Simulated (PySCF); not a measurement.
Order these species by their calculated properties.

All species are isolated and taken at one optimised geometry, non-relativistic unless stated. Electronic properties by PySCF.

Dipoles, sizes and rotational constants follow the conformer. The torsions of the flexible species, by atom-mapped SMILES:
- `[SiH3:1][SiH2:2][SiH2:3][PH2:4]`: Si1–Si2–Si3–P4 56°, H–P4–Si3–Si2 67°, H–P4–Si3–Si2 160°
- `[CH3:1][C@@H:2]([F:3])[CH2:4][C@@H:5]([CH3:6])[C:7]#[N:8]`: C1–C2–C4–C5 177°, C2–C4–C5–C6 174°
- `[O:1]=[C:2]([OH:3])[SiH:4]1[CH2:5][SiH2:6][CH2:7]1`: O1–C2–Si4–C5 46°, H–O3–C2–O1 0°
- `[CH2:1]=[N:2][CH2:3][C@@H:4]1[CH2:5][CH2:6][C@@H:7]1[F:8]`: C1–N2–C3–C4 125°, N2–C3–C4–C5 41°
- `[CH2:1]=[N:2][CH2:3][O:4][C:5]([F:6])([F:7])[F:8]`: C1–N2–C3–O4 -4°, N2–C3–O4–C5 -92°, C3–O4–C5–F6 178°

The conformers of `[H]/N=C1\CC[C@](C)(F)C1` aren't listed.

Problem. Rank by electronic spatial extent ⟨r²⟩ about the centre of nuclear charge, lowest first (B3LYP/def2-SVPD at GFN2-xTB geometries).
A. `[SiH3][SiH2][SiH2]P`
B. `O=C1C=CC(=O)N1`
C. `Cl[SiH]1C=C[SiH2]C=C1`
D. `C[C@@H](F)C[C@@H](C)C#N`

Solution. B (632 bohr²), D (1175 bohr²), A (1248 bohr²), C (1462 bohr²).

Problem. By how much do the two ends of that ranking differ?

Solution. By 830 bohr², between `Cl[SiH]1C=C[SiH2]C=C1` and `O=C1C=CC(=O)N1`.

Problem. Rank by lowest singlet excitation, highest first (TDDFT B3LYP/def2-SVPD at GFN2-xTB geometries).
A. `O=C1C=CC(=O)N1`
B. `O=C(O)[SiH]1C[SiH2]C1`
C. `[SiH3][SiH2][SiH2]P`
D. `C[C@@H](F)C[C@@H](C)C#N`
E. `C1[SiH2]C=C[SiH](C=1)Cl`
F. `Cn1nc(F)c(C#N)n1`

Solution. D (7.81 eV), F (5.79 eV), C (5.55 eV), E (5.26 eV), B (4.80 eV), A (3.43 eV).

Problem. Rank by HOMO–LUMO gap, highest first (B3LYP/def2-SVPD at GFN2-xTB geometries).
A. `[H]/N=C1\CC[C@](C)(F)C1`
B. `C[C@@H](F)C[C@@H](C)C#N`
C. `O=C1C=CC(=O)N1`
D. `Cn1nc(F)c(C#N)n1`
E. `[SiH3][SiH2][SiH2]P`

Solution. B (9.08 eV), A (6.55 eV), E (6.39 eV), D (6.22 eV), C (4.79 eV).

Problem. Rank by smallest rotational constant, lowest first (GFN2-xTB).
A. `C=NC[C@@H]1CC[C@@H]1F`
B. `O=C1C=CC(=O)N1`
C. `O=C(O)[SiH]1C[SiH2]C1`
D. `O(CN=C)C(F)(F)F`
E. `Cl[SiH]1C=C[SiH2]C=C1`
F. `Cn1nc(F)c(C#N)n1`

Solution. E (0.766 GHz), F (0.937 GHz), C (1.004 GHz), D (1.347 GHz), A (1.559 GHz), B (1.773 GHz).

Problem. By how much do the two ends of that ranking differ?

Solution. By 1.007 GHz, between `O=C1C=CC(=O)N1` and `Cl[SiH]1C=C[SiH2]C=C1`.

Problem. Rank by lowest triplet excitation (Tamm–Dancoff), highest first (TDA B3LYP/def2-SVPD at GFN2-xTB geometries).
A. `C[C@@H](F)C[C@@H](C)C#N`
B. `Cl[SiH]1C=C[SiH2]C=C1`
C. `Cn1nc(F)c(C#N)n1`
D. `O=C1C=CC(=O)N1`

Solution. A (6.55 eV), C (4.31 eV), B (4.17 eV), D (3.04 eV).

Problem. By how much do the two ends of that ranking differ?

Solution. By 3.51 eV, between `C[C@@H](F)C[C@@H](C)C#N` and `O=C1C=CC(=O)N1`.

Problem. Rank by HOMO energy, highest first (B3LYP/def2-SVPD at GFN2-xTB geometries).
A. `O=C1C=CC(=O)N1`
B. `[H]/N=C1\CC[C@](C)(F)C1`
C. `[SiH3][SiH2][SiH2]P`
D. `C[C@@H](F)C[C@@H](C)C#N`
E. `Cl[SiH]1C=C[SiH2]C=C1`

Solution. B (-7.02 eV), C (-7.20 eV), E (-7.81 eV), A (-7.95 eV), D (-9.03 eV).

Problem. Give the two extremes of that set in hartree.

Solution. `C[C@@H](F)C[C@@H](C)C#N`: -0.332 Eh; `[H]/N=C1\CC[C@](C)(F)C1`: -0.258 Eh.

Cost: 9 timed runs behind this (inputs of 10 to 18 atoms) took 16 to 82 s of wall time each (median 48 s), on one thread of various Arm Neoverse processors (where recorded). Some hosts were shared, so the times are rough.
